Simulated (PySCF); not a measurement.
# Two probes of the same atoms: core binding energy and nuclear shielding

Species: C4H4F2.
Bonds: C1–C2 (triple), C2–C3, C3–C4, C3–F5, C3–F6. Hydrogens: H7 on C1; H8, H9, H10 on C4.

Binding energies: PySCF 2.14.0, delta-SCF UKS SCAN, pcX-2 on the ionised atom, pcseg-1 elsewhere, spin-free X2C. Shieldings: GIAO KT3/pcSseg-2, non-relativistic, same geometry.

```tsv
atom	isotropic shielding (ppm)
C1	112.3
C2	106.1
C3	63.7
C4	152.8
```

Q: What are the C 1s binding energies of these atoms?

A: 
| atom | environment | C 1s (eV) | isotropic shielding (ppm) |
| --- | --- | --- | --- |
| C1 | terminal alkyne carbon | 291.27 | 112.3 |
| C2 | alkyne carbon | 291.38 | 106.1 |
| C4 | methyl carbon | 291.54 | 152.8 |
| C3 | CF2 carbon | 296.44 | 63.7 |

Q: Among the listed atoms, is the one with the highest binding energy also the least shielded?

A: Yes: C3 has both (296.44 eV, 63.7 ppm).

By binding energy: C1 < C2 < C4 < C3. By shielding: C3 < C2 < C1 < C4.

Spin contamination (⟨S²⟩ against 0.75 for a pure doublet) is marked for C 1s of C1 (0.85) and C 1s of C2 (0.86), which makes these values less certain. Geometry: PBE0-D3(BJ)/def2-SVP; no solvent, vibrations or thermal averaging.

Of two timed runs behind this (inputs of 10 atoms), the shorter took 43 s of wall time and the longer 62 s, on one thread of Arm Neoverse N1. Among them: KT3/pcSseg-2 NMR shielding, 62 s. The hosts were shared, so the times are rough.
